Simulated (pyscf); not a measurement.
Routes from H₃C–O⁻ + oxirane (SMILES C1CO1)

Candidate steps break at most two bonds and form at most two. Each was searched with GFN2-xTB (tblite) first. Structures and frequencies: ωB97X-D3(BJ)/def2-SVPD in PySCF. Energies: ωB97M-D3(BJ)/def2-TZVPD, kcal/mol, from the separated reactants, singlet surface; ΔG‡ with ideal gas, 1 atm, RRHO with modes under 100 cm⁻¹ raised to 100, one conformer, R ln 2 for chiral ones without a mode under 150 cm⁻¹.

```tsv
products	type	ΔE‡	ΔE	ΔG‡ 298 K	ΔG‡ 900 K	ν‡ (cm⁻¹)
H₃C–O–CH₂–CH₂–O⁻	ring opening by addition	-3.3	-36.6	7.0	25.1	588i
H₂C=O + H₃C–CH₂–O⁻	hydride transfer with ring opening	12.8	-23.2	21.1	38.7	859i
```

Row 1: On the reactant side the descent ends in a bound adduct, 10.1 kcal/mol under the separated species and 8.0 kcal/mol under the saddle at ωB97X-D3(BJ)/def2-TZVPD. On the product side the descent ends in a point that may be a rotor saddle (no frequency run), 1.8 kcal/mol over the lowest minimum found and 32.6 kcal/mol under the saddle at ωB97X-D3(BJ)/def2-TZVPD. Row 2: On the reactant side the descent ends in a bound adduct, 12.0 kcal/mol under the separated species and 26.3 kcal/mol under the saddle at ωB97X-D3(BJ)/def2-TZVPD. On the product side the descent ends in a complex (not fully relaxed), 6.6 kcal/mol under the separated products and 42.4 kcal/mol under the saddle at ωB97X-D3(BJ)/def2-TZVPD. 

Plain bond fissions and candidates not yet searched are not listed, and one of them may be faster. Each barrier is that of the saddle found; lower ones may exist.
